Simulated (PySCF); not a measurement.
These compounds are isomers of formula C₅H₈.

A. `InChI=1S/C5H8/c1-3-5-4-2/h5H,1,4H2,2H3`
B. `CC(C=C)=C`
C. SMILES C=C=C(C)C

Spectrum 1. ¹H NMR (400 MHz, computed): δ 5.24 (tt, J = 9.5, 8.6 Hz, 1H), 4.89 (dt, J = 8.6, 2.9 Hz, 2H), 1.95 (dqt, J = 9.5, 8.4, 2.9 Hz, 2H), 1.04 (t, J = 8.4 Hz, 3H). ¹³C{¹H} NMR (computed): δ 223.0 (C), 97.8 (CH), 78.5 (CH2), 27.2 (CH2), 17.3 (CH3).

Spectrum 2. ¹H NMR (400 MHz, computed): δ 4.82 (sept, J = 4.1 Hz, 2H), 1.70 (t, J = 4.1 Hz, 6H). ¹³C{¹H} NMR (computed): δ 221.9 (C), 100.1 (C), 76.8 (CH2), 22.4 (CH3).

Spectrum 3. ¹H NMR (400 MHz, computed): δ 6.55 (m, 1H), 5.35 (dd, J = 18.8, 1.0 Hz, 1H), 5.33 (m, 1H), 5.33 (m, 1H), 5.25 (d of quint, J = 2.2, 1.3 Hz, 1H), 1.86 (t, J = 1.7 Hz, 3H). ¹³C{¹H} NMR (computed): δ 150.1 (C), 148.0 (CH), 126.0 (CH2), 120.7 (CH2), 19.8 (CH3).

Level of theory: J: B3LYP/pcJ-1 (spin–dipole term left out of most H,H and C,H couplings), PBE0/pcSseg-1 with gauge-including orbitals, PBE0-D3(BJ)/def2-SVP geometry, in PySCF 2.14 (rapidly exchanging positions averaged, a single conformation, isolated molecule, relativity neglected).

References, each an isolated molecule treated in the same way: ¹H, ¹³C vs TMS. Multiplet labels drop J under 1 Hz and among equivalent protons, and merge close values. Unscaled 3J(H,H) run several per cent high. Shifts are as computed. Against solution values, carbons near 30 ppm lie about +2 ppm off and those near 130 ppm about +5 ppm. Of 1211 compounds with measured shifts, 218 miss one by over three times the rms of a fit or turn the order of signals round; such compounds aren't used in these exercises.

Match each spectrum to its structure.

## Answers

1–A, 2–C, 3–B.

- Spectrum 1 (A): 5 ¹³C signals; δC 223.0 is a central carbon of an allene; δC 27.2 is an allylic sp3 CH2.
- Spectrum 2 (C): 4 ¹³C signals; δC 221.9 is a central carbon of an allene; δC 22.4 is an allylic methyl carbon.
- Spectrum 3 (B): 5 ¹³C signals; δC 150.1 is a fully substituted alkene carbon; δC 148.0 is an alkene CH.

Wall times with 13 atoms in the input: PBE0/pcSseg-1 NMR shielding (3 runs), 8.3 to 11 s each; B3LYP/pcJ-1 indirect spin-spin coupling (3 runs), 21 to 36 s each. They ran on one thread (processor not recorded). This isn't a like-for-like benchmark.
